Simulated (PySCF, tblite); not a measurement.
Isomers of [C4H11P2]+ (charge +1), one GFN2-xTB conformer each. Single-point energies are computed at PBE0/pcSseg-1 (PySCF, gas phase, no added dispersion term), electronic only.

Question: Rank them by PBE0/pcSseg-1 energy, lowest first (kcal/mol).
A. `[CH2:1]=[CH:2][P@@H+:3]([PH2:4])[CH2:5][CH3:6]` (charge +1) with C1–C2–P3–P4 110°, C2–P3–P4–H -39° and 55°, C2–P3–C5–C6 -179°
B. `[CH2:1]=[CH:2][CH2:3][P@H+:4]([CH3:5])[PH2:6]` (charge +1) with C1–C2–C3–P4 114°, C2–C3–P4–C5 -61°, C3–P4–P6–H -72° and -166°
C. `[CH2:1]1[CH2:2][PH2+:3][CH2:4][CH2:5][PH:6]1` (charge +1) with P6–C1–C2–P3 -61°, C1–C2–P3–C4 54°, C2–P3–C4–C5 -54°, P3–C4–C5–P6 61°

Answer: C (0.0), B (10.3), A (12.9).

Neighbours under 5.0 kcal/mol apart (C=CC[P@H+](C)P and C=C[P@@H+](P)CC) can change places with a better method, another conformer or zero-point energy. GFN2-xTB itself gives, in the same order: 0.0, 8.7, 10.2. Both levels put the same isomer lowest; measured from each level's own lowest isomer, the values differ by up to 2.7 kcal/mol (C=C[P@@H+](P)CC: 10.2 against 12.9).

Question: Which frontier levels and rotational constants go with these structures?

Answer: 
```json
{"SMILES": "C1C[PH2+]CCP1", "HOMO (eV, PBE0/pcSseg-1)": "-11.14", "LUMO (eV)": "-4.36", "A, B, C (MHz)": "3346, 2031, 1397"}
{"SMILES": "C=CC[P@H+](C)P", "HOMO (eV, PBE0/pcSseg-1)": "-11.87", "LUMO (eV)": "-5.33", "A, B, C (MHz)": "4691, 1135, 998.4"}
{"SMILES": "C=C[P@@H+](P)CC", "HOMO (eV, PBE0/pcSseg-1)": "-12.57", "LUMO (eV)": "-5.72", "A, B, C (MHz)": "2631, 1633, 1094"}
```

Question: What happens when harmonic zero-point energies from GFN2-xTB frequencies are added?

Answer: 
| SMILES | ZPE (kcal/mol) | electronic (kcal/mol) | with ZPE (kcal/mol) |
| --- | --- | --- | --- |
| C1C[PH2+]CCP1 | 85.9 | 0.0 | 0.0 |
| C=CC[P@H+](C)P | 82.7 | 10.3 | 7.1 |
| C=C[P@@H+](P)CC | 83.4 | 12.9 | 10.4 |

The zero-point energies span 3.2 kcal/mol. The order is unchanged.

Wall-clock times with 17 atoms in the input, where recorded: PBE0/pcSseg-1 NMR shielding in PySCF (3 runs), 31 to 60 s each. They ran on one thread of Arm Neoverse N1 or Arm Neoverse V1 (where recorded). The times give a sense of scale. Some hosts were shared with other jobs.
